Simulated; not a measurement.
Species: SiH$_{4}$, net charge 0, triplet state. 
Structure (B3LYP-D3(BJ)/def2-TZVP minimum search):
```
Si
H 1 1.5497
H 1 1.5497 2 85.01
H 1 1.5497 2 85.01 3 -147.14
H 1 1.5497 2 145.69 3 -73.57
```
Charge 0, spin multiplicity 3.

Basis-set convergence of Hartree-Fock and CCSD correlation energies (hartree) with the program. Cores are frozen in MP2, double hybrids, RPA and coupled cluster. Open shells: UHF or UKS. Spin-orbit coupling is left out. No relativistic terms.

```json
[
 {"basis": "aug-cc-pV(D+d)Z", "functions": "68", "E(HF)": "-291.07945", "E(corr, CCSD)": "-0.15303"},
 {"basis": "aug-cc-pV(T+d)Z", "functions": "147", "E(HF)": "(withheld)", "E(corr, CCSD)": "(withheld)"}
]
```

Q: Fill in the missing entries.

A: 
- aug-cc-pV(T+d)Z, E(HF): -291.09210
- aug-cc-pV(T+d)Z, E(corr, CCSD): -0.17337
